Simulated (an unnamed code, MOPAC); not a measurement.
Process, species as SMILES: FC(F)(F)C#N -> N#C[C](F)F + F atom (the C-F bond breaks)

Wanted: bond dissociation energy (enthalpy at 298 K), in kcal/mol. Set-up: no spin-orbit coupling; UHF or UKS for open shells; dispersion terms only where a functional's name holds one; non-relativistic. Ab initio and DFT rows: single points at B3LYP-D3(BJ) geometries (unnamed code), with unscaled harmonic terms from B3LYP/6-31G* (unnamed code) at its own minima. Semi-empirical rows: MOPAC heats of formation at their own minima for 298 K. A UHF reference is markedly spin-contaminated in at least one set, which strains HF and MP2.

| species | coefficient | E at HF/STO-3G (unnamed code), Eh | E at PBE0/def2-TZVPD (unnamed code), Eh | H(298 K) - E, kcal/mol | heat of formation at PM3 (MOPAC), kcal/mol |
|---|---|---|---|---|---|
| N#CC(F)(F)F | -1 | -422.62913 | -430.21170 | 18.09 | -115.10 |
| N#C[C](F)F | +1 | -324.55509 | -330.35377 | 14.49 | -35.79 |
| F atom | +1 | -97.98651 | -99.67703 | 1.48 | 18.89 |

 1 Eh = 627.5095 kcal/mol.

Task: Compute it at each level from the table.

Result: 
- HF/STO-3G: the sum of coefficient times E is 0.08753 Eh, or 54.93 kcal/mol; the thermal terms add -2.12. Result: 52.8 kcal/mol.
- PBE0/def2-TZVPD: the sum of coefficient times E is 0.18090 Eh, or 113.52 kcal/mol; the thermal terms add -2.12. Result: 111.4 kcal/mol.
- PM3: the sum of coefficient times heat of formation is 98.20 kcal/mol; it needs no thermal term.
